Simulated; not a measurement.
The input, for the program:

```yaml
crystal:
  periodic: [false, false, false]
  atoms:
    - {symbol: B, position_ang: [0.016061, 0.000196, -0.000003]}
    - {symbol: H, position_ang: [0.988988, 0.012062, -0.000214]}
    - {symbol: H, position_ang: [-0.593233, 1.026409, -0.002840]}
    - {symbol: H, position_ang: [-0.568021, -1.040572, 0.003092]}
basis:
  gaussian: {orbitals: cc-pVDZ}
correlation: {active_space: {ras: {orbitals: [3, 0, 25], electrons: 6, max_holes: 3, max_particles: 3}, fixed_orbitals: true}}
accuracy: high
output: {forces: true}
```

```sh
$ dft run in.yaml --threads 1 --pin off --events-out ev --progress --plain --max-ram 2393MiB
```

**Question.** Roughly how long does this take on 1 thread of Intel Xeon 6975P-C, shared host, and how much host memory?

**Answer.** 0.63 s wall and 0.11 GiB.

```
605 factors; integrals over basis functions are off by at most 3.0e-9 eV
mean field evaluation 1: about -716.8023 eV, gradient 9.5e0 eV
mean field evaluation 2: about -716.8019 eV, gradient 9.5e0 eV
mean field evaluation 4: about -717.1687 eV, gradient 1.4e-1 eV
mean field evaluation 8: about -717.1688 eV, gradient 9.2e-5 eV
mean field -717.16878082 eV, -26.3554665807 hartree, gradient 2.3e-8 eV, S^2 0.000000; 0 other end points of the search recorded, 0 dependent functions left out
reference -717.16878082 eV, -26.3554665807 hartree; 4, 4 occupied and 25, 25 virtual orbitals, 605 factors
state -720.24013102 eV, -26.4683366187 hartree
the calculation of the forces begins
Total energy: -720.24013102 eV, -26.4683366187 hartree
Atom 0 at     0.016061     0.000196    -0.000003 Å, force    -9.917176    -0.120956     0.002148 eV/Å
Atom 1 at     0.988988     0.012062    -0.000214 Å, force    10.479515     0.127815    -0.002270 eV/Å
Atom 2 at    -0.593233     1.026409    -0.002840 Å, force    -0.284391     0.260673    -0.000697 eV/Å
Atom 3 at    -0.568021    -1.040572     0.003092 Å, force    -0.277948    -0.267532     0.000819 eV/Å
Dipole moment:     0.053727     0.000655    -0.000012 e Å
```

Natural occupations: 1.9698 1.9642 1.9615 0.0176 0.0167 0.0142 0.0107 0.0081 0.0078 0.0062 0.0058 0.0057 0.0027 0.0024 0.0023 0.0007 0.0007 0.0006 0.0006 0.0005 0.0004 0.0003 0.0002 0.0002.

Forces (eV/Å):
```
B   -9.917 -0.121  0.002
H   10.480  0.128 -0.002
H   -0.284  0.261 -0.001
H   -0.278 -0.268  0.001
```
